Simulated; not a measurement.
Input file:

```yaml
crystal:
  periodic: [false, false, false]
  atoms:
    - {symbol: B, position_ang: [0.000000, -0.181475, 0.000000]}
    - {symbol: H, position_ang: [0.000000, 0.973234, -1.425511]}
    - {symbol: H, position_ang: [0.000000, 0.973234, 1.425511]}
basis:
  gaussian: {orbitals: "6-31++G**"}
total_charge: -1
correlation: {active_space: {window: {electrons: 2, orbitals: 2}, states: [{multiplicity: 1, weights: [1, 1]}], root: 5}}
accuracy: high
```

```sh
$ dft run in.yaml --threads 1 --pin off --events-out ev --progress --plain --max-ram 2393MiB
```

Problem. One thing in this input was set wrong on purpose, beside settings that are merely unusual. What is the gravest fault, and what does the program do?

Solution. Root beyond the states. How the run ends: refused.
```
Error: the active space averages no state 5, counted from zero
```

Timing: the calculation behind this (3 atoms in its input) lasted 0.03 s of wall time on one thread of Arm Neoverse V1. The host was shared with other jobs. The program was a development build.
